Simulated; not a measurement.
Reaction: AlF3 (SMILES [F][Al]([F])[F]) → AlF2 (SMILES [F][Al][F], doublet) + F (doublet) (the Al-F bond breaks)
Each species at its own B3LYP-D3(BJ)/def2-TZVP minimum.

Property: bond dissociation energy (enthalpy at 298 K, B3LYP-D3(BJ) rigid-rotor harmonic-oscillator terms), in kcal/mol. Radicals and triplets start from unrestricted determinants; spin-orbit coupling is neglected. CBS(X,Y): correlation extrapolated as X^-3, Hartree-Fock from the larger set (Q,5: extrapolated as (X+1)exp(-9√X)). A bracket is a step between two methods taken in the basis named. Functionals run without relativity, which enters their misses. Double hybrids freeze cores in their MP2 part. '+ core + X2C': CCSD(T) terms for core correlation (cc-pwCVTZ, 1s frozen past Ne) and scalar relativity (cc-pVTZ-DK).

CCSD(T)/CBS(cc-pV(Q+d)Z,cc-pV(5+d)Z) + [CCSDT(Q) - CCSD(T)]/cc-pV(D+d)Z + core + X2C gives 157.1 kcal/mol.

Question: What does PBE/def2-TZVPD give here, and how do the other levels compare?

Answer: PBE gives 151.0 kcal/mol, 6.1 kcal/mol below it. Differences of the others: B3LYP/def2-TZVPD -7.5; PBE0/def2-TZVPD -9.4; wB97M-V/def2-TZVPD -2.6; B2PLYP/def2-TZVPD -4.6; CCSD(T)/CBS(cc-pV(Q+d)Z,cc-pV(5+d)Z) + core + X2C -0.2 kcal/mol. Nearer than PBE: wB97M-V/def2-TZVPD, B2PLYP/def2-TZVPD, CCSD(T)/CBS(cc-pV(Q+d)Z,cc-pV(5+d)Z) + core + X2C.
